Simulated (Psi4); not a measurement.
**BHLYP/def2-TZVPP run of BNH4 (SMILES BN)**

What is the energy change on altering one bond length of BNH4 at BHLYP/def2-TZVPP? Input form: a Python script.

The results are computed with Psi4 1.11.

1 further run of the same task is left out (set aside as unsound or not needed). Runs told in other sessions of the task aren't counted.

### 1 The system as given

The species is BNH4 (6 atoms), meant as a singlet with charge 0. SMILES: `BN`. Geometry: relaxed at PBE0-D4/def2-TZVP.

Bond lengths: B1–N2 1.385 Å, B1–H3 1.197 Å, B1–H4 1.197 Å, N2–H5 1.006 Å, N2–H6 1.006 Å. Angles: B1–N2–H5 123.2°, B1–N2–H6 123.2°, N2–B1–H3 119.0°, N2–B1–H4 119.0°, H5–N2–H6 113.5°, H3–B1–H4 122.0°.

### 2 Energy and forces at BHLYP/def2-TZVPP

bh4n.xyz

```xyz
6
BH4N
B     -0.128200    -0.679600    -0.025600
N      0.146100     0.677400     0.010800
H      0.225800    -1.368000     0.887500
H     -0.712000    -1.128700    -0.969200
H     -0.121600     1.313700    -0.720800
H      0.632000     1.121400     0.771300
```

job.py

```python
import psi4

psi4.set_memory(1600000000)
psi4.set_num_threads(1)
psi4.core.set_output_file('bh4n.out', False)

with open('bh4n.xyz') as f:
    atoms = ''.join(f.readlines()[2:])
geom = psi4.geometry('0 1\n' + atoms + 'symmetry c1\nno_reorient\nno_com')

options = {'puream': True, 'e_convergence': 1e-09, 'd_convergence': 1e-08, 'scf_type': 'pk', 'dft_radial_points': 99, 'dft_spherical_points': 590}
psi4.set_options(options)

e_tot, wfn = psi4.gradient("bhhlyp/def2-TZVPP", molecule=geom, return_wfn=True)
psi4.oeprop(wfn, "QUADRUPOLE", "DIPOLE", "MULLIKEN_CHARGES")
print('gradient / Eh bohr^-1')
print(e_tot.np.round(6))
print(f'energy = {wfn.energy():.10f} Eh')
```

Run with:

```console
python job.py
```

bh4n.out:

```text
[...]
  Running in c1 symmetry.
[...]
  Nuclear repulsion =   32.316093047941223
[...]
  Multiplicity = 1
[...]
  Nalpha       = 8
  Nbeta        = 8
[...]
    Number of basis functions: 118
[...]
   @RKS iter   1:   -81.84576603484120   -5.29259e-01   5.49967e-03 ADIIS/DIIS
[...]
   @RKS iter   9:   -82.02674520104604   -2.02078e-11   8.41292e-09 DIIS
[...]
    Orbital Energies [Eh]
    ---------------------
    Doubly Occupied:
       1A    -14.797291     2A     -7.061320     3A     -0.989790
       4A     -0.607410     5A     -0.588605     6A     -0.462146
       7A     -0.381483     8A     -0.365214
[...]
  @RKS Final Energy:   -82.02674520104604
   => Energetics <=
    Nuclear Repulsion Energy =             32.3160930479412229
    One-Electron Energy =                -173.5191443408483849
    Two-Electron Energy =                  65.6524706082490468
    DFT Exchange-Correlation Energy =      -6.4761645163879189
    Empirical Dispersion Energy =           0.0000000000000000
    VV10 Nonlocal Energy =                  0.0000000000000000
    Total Energy =                        -82.0267452010460403
[...]
  -Total Gradient:
     Atom            X                  Y                   Z
    ------   -----------------  -----------------  -----------------
       1        0.000021059164     0.000192107376    -0.000008202479
       2       -0.000898944350    -0.004657701676    -0.000057606164
       3        0.001725786277    -0.002768351018     0.004235576650
       4       -0.002609975153    -0.001660695287    -0.004346780055
       5       -0.002238285564     0.005263203337    -0.006096097221
       6        0.004000384343     0.003631559815     0.006273112471
[...]
 Multipole Moments:
 ------------------------------------------------------------------------------------
     Multipole            Electronic (a.u.)      Nuclear  (a.u.)        Total (a.u.)
 ------------------------------------------------------------------------------------
 L = 1.  Multiply by 2.5417464519 to convert [e a0] to [Debye]
 Dipole X            :         -0.6226259            0.7670398            0.1444139
 Dipole Y            :         -1.7079995            2.4230068            0.7150074
 Dipole Z            :          0.1771312           -0.1579811            0.0191501
 Magnitude           :                                                    0.7296970
 L = 2.  Multiply by 1.3450342976 to convert [e a0^2] to [Debye ang]
 Quadrupole XX       :        -15.0620964            4.2986081          -10.7634883
 Quadrupole XY       :         -7.5315107            7.7567794            0.2252687
[...]
  Mulliken Charges: (a.u.)
   Center  Symbol    Alpha    Beta     Spin     Total
       1     B     2.50138  2.50138  0.00000 -0.00277
       2     N     3.66023  3.66023  0.00000 -0.32047
       3     H     0.50813  0.50813  0.00000 -0.01627
       4     H     0.50812  0.50812  0.00000 -0.01625
       5     H     0.41106  0.41106  0.00000  0.17788
       6     H     0.41107  0.41107  0.00000  0.17787
   Total alpha =  8.00000, Total beta =  8.00000, Total charge = -0.00000
```

Standard output:

```text
gradient / Eh bohr^-1
[[ 2.100e-05  1.920e-04 -8.000e-06]
 [-8.990e-04 -4.658e-03 -5.800e-05]
 [ 1.726e-03 -2.768e-03  4.236e-03]
 [-2.610e-03 -1.661e-03 -4.347e-03]
 [-2.238e-03  5.263e-03 -6.096e-03]
 [ 4.000e-03  3.632e-03  6.273e-03]]
energy = -82.0267452010 Eh
```

It took 20 s on 1 thread of Intel Xeon 6975P-C (Granite Rapids), shared host; peak memory 0.7 GiB.

### 3 The distorted shape at the same level

job.py

```python
import psi4

psi4.set_memory(1600000000)
psi4.set_num_threads(1)
psi4.set_output_file('bh4n.out', False)

molecule = psi4.geometry("""
0 1
B     -0.32002890    -1.66898155    -0.05869678
N      0.27608899     1.28010048     0.02040904
H      0.34893415    -2.96986901     1.66681214
H     -1.42325101    -2.51765755    -1.84184235
H     -0.22979070     2.48253321    -1.36211459
H      1.19430691     2.11913888     1.45754576
units au
symmetry c1
""")

options = {'basis': 'def2-TZVPP', 'puream': True, 'e_convergence': 1e-09, 'd_convergence': 1e-08, 'scf_type': 'pk', 'dft_radial_points': 99, 'dft_spherical_points': 590}
psi4.set_options(options)

result, w = psi4.gradient("bhhlyp", molecule=molecule, return_wfn=True)
psi4.oeprop(w, "DIPOLE", "WIBERG_LOWDIN_INDICES", "QUADRUPOLE")
print('gradient / Eh bohr^-1')
print(result.np.round(6))
print(f'energy = {w.energy():.10f} Eh')
for k, v in sorted(psi4.core.scalar_variables().items()):
    print(f'{k:45s} {v:18.10f}')
```

Run with:

```console
python job.py
```

bh4n.out:

```text
[...]
  Running in c1 symmetry.
[...]
  Nuclear repulsion =   30.057889288137599
[...]
  Multiplicity = 1
[...]
  Nalpha       = 8
  Nbeta        = 8
[...]
    Number of basis functions: 118
[...]
   @RKS iter   1:   -81.84119671124022   -7.07271e-01   5.19579e-03 DIIS/ADIIS
[...]
   @RKS iter  10:   -82.00063105835530   -4.24905e-12   1.33361e-09 DIIS
[...]
    Orbital Energies [Eh]
    ---------------------
    Doubly Occupied:
       1A    -14.794073     2A     -7.104001     3A     -0.953766
       4A     -0.587922     5A     -0.564435     6A     -0.454257
       7A     -0.403539     8A     -0.332437
[...]
  @RKS Final Energy:   -82.00063105835530
   => Energetics <=
    Nuclear Repulsion Energy =             30.0578892881375985
    One-Electron Energy =                -169.0996651259447390
    Two-Electron Energy =                  63.4725514450616473
    DFT Exchange-Correlation Energy =      -6.4314066656098152
    Empirical Dispersion Energy =           0.0000000000000000
    VV10 Nonlocal Energy =                  0.0000000000000000
    Total Energy =                        -82.0006310583553102
[...]
  -Total Gradient:
     Atom            X                  Y                   Z
    ------   -----------------  -----------------  -----------------
       1       -0.018353302101    -0.090716470845    -0.002447212511
       2        0.018184625685     0.089765786984     0.002476669796
       3        0.000960630508    -0.007939352097     0.004626391735
       4       -0.003907274938    -0.006695486011    -0.005010297359
       5       -0.001165340505     0.008507955184    -0.005222448557
       6        0.004280661850     0.007077569585     0.005576896832
[...]
 Multipole Moments:
 ------------------------------------------------------------------------------------
     Multipole            Electronic (a.u.)      Nuclear  (a.u.)        Total (a.u.)
 ------------------------------------------------------------------------------------
 L = 1.  Multiply by 2.5417464519 to convert [e a0] to [Debye]
 Dipole X            :         -0.0113939            0.0947938            0.0833999
 Dipole Y            :         -0.0559757            0.4691158            0.4131401
 Dipole Z            :         -0.0014718            0.0125283            0.0110565
 Magnitude           :                                                    0.4216189
 L = 2.  Multiply by 1.3450342976 to convert [e a0^2] to [Debye ang]
 Quadrupole XX       :        -15.6515066            4.6697022          -10.9818044
 Quadrupole XY       :         -9.3788387            9.6585101            0.2796714
[...]
```

The script printed:

```text
gradient / Eh bohr^-1
[[-0.018353 -0.090716 -0.002447]
 [ 0.018185  0.089766  0.002477]
 [ 0.000961 -0.007939  0.004626]
 [-0.003907 -0.006695 -0.00501 ]
 [-0.001165  0.008508 -0.005222]
 [ 0.004281  0.007078  0.005577]]
energy = -82.0006310584 Eh
CURRENT ENERGY                                    -82.0006310584
CURRENT REFERENCE ENERGY                          -82.0006310584
DD SOLVATION ENERGY                                 0.0000000000
DFT FUNCTIONAL TOTAL ENERGY                       -82.0006310584
DFT TOTAL ENERGY                                  -82.0006310584
DFT VV10 ENERGY                                     0.0000000000
DFT XC ENERGY                                      -6.4314066656
GRID ELECTRONS ALPHA                                7.9999999799
GRID ELECTRONS BETA                                 7.9999999799
GRID ELECTRONS TOTAL                               15.9999999597
NUCLEAR REPULSION ENERGY                           30.0578892881
ONE-ELECTRON ENERGY                              -169.0996651259
PCM POLARIZATION ENERGY                             0.0000000000
PE ENERGY                                           0.0000000000
SCF ITERATION ENERGY                              -82.0006310584
SCF ITERATIONS                                     10.0000000000
SCF TOTAL ENERGY                                  -82.0006310584
TWO-ELECTRON ENERGY                                63.4725514451
XC GRID RADIAL POINTS                              99.0000000000
XC GRID SPHERICAL POINTS                          590.0000000000
XC GRID TOTAL POINTS                           337024.0000000000
```

Wall time 25 s (1 thread of Intel Xeon 6975P-C (Granite Rapids), shared host); peak memory 0.72 GiB.

### 4 Outcome

At BHLYP/def2-TZVPP:

```
                                                         quantity         value
                                        first shape: total energy  -82.02675 Eh
                                       first shape: dipole moment        1.85 D
                                         first shape: HOMO energy      -9.94 eV
                                         first shape: LUMO energy       1.16 eV
                                       first shape: HOMO–LUMO gap      11.10 eV
                            first shape: largest force on an atom    0.430 eV/Å
                                    distorted shape: total energy  -82.00063 Eh
                                   distorted shape: dipole moment        1.07 D
                                     distorted shape: HOMO energy      -9.05 eV
                                     distorted shape: LUMO energy       0.42 eV
                                   distorted shape: HOMO–LUMO gap       9.46 eV
                        distorted shape: largest force on an atom    4.761 eV/Å
energy change with the B1–N2 bond stretched from 1.385 to 1.593 Å      0.711 eV
```

In words: With the B1–N2 bond stretched from 1.385 to 1.593 Å the energy rises by 0.71 eV (68.6 kJ/mol). The first shape isn't relaxed at this level, so the change isn't measured from a minimum. The largest force (first shape) is 0.43 eV/Å: the shape isn't a stationary point for this species at this level.
